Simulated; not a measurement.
`C/C(F)=C\F`. Charge 0, multiplicity 1.

Cartesian coordinates in Å:
```
C -0.3104 -0.1614 1.0929
C -0.0639 -0.3652 -0.3475
F -0.4311 -1.5745 -0.8097
C 0.4629 0.4794 -1.2188
F 0.8547 1.7030 -0.8401
H 0.0094 0.8353 1.3931
H 0.2369 -0.9030 1.6810
H -1.3744 -0.2764 1.3165
H 0.6158 0.2629 -2.2674
```

Problem. List the harmonic frequencies (cm⁻¹, unscaled) at PBE0-D4/def2-TZVP. (An estimate is asked.)

Solution. The calculation gave: 175, 240, 330, 421, 457, 579, 838, 864, 1019, 1060, 1190, 1253, 1347, 1425, 1465, 1471, 1805, 3054, 3115, 3168, 3242.

Problem. Is this a minimum?

Solution. Yes, all 21 modes are real.

Problem. Give the ideal-gas thermochemistry at 298.15 K and 1 bar (rigid rotor, harmonic oscillator; point group Cs, symmetry number 1).

Solution. Zero-point energy 170.6 kJ/mol; H(298) − E = 187.0 kJ/mol; entropy 304.9 J/(mol·K), of which translation 163.2, rotation 107.3, vibration 34.4; G(298) − E = 96.0 kJ/mol.

Problem. Rotational constants (cm⁻¹)?

Solution. 0.3022, 0.1272, 0.09105.

Wall times of runs on this molecule (9 atoms): PBE0-D4/def2-TZVP relaxation, 16 s; PBE0-D4/def2-TZVP vibrational analysis, 1.8 min. They ran on 2 threads (processor not recorded). The program was a development build.
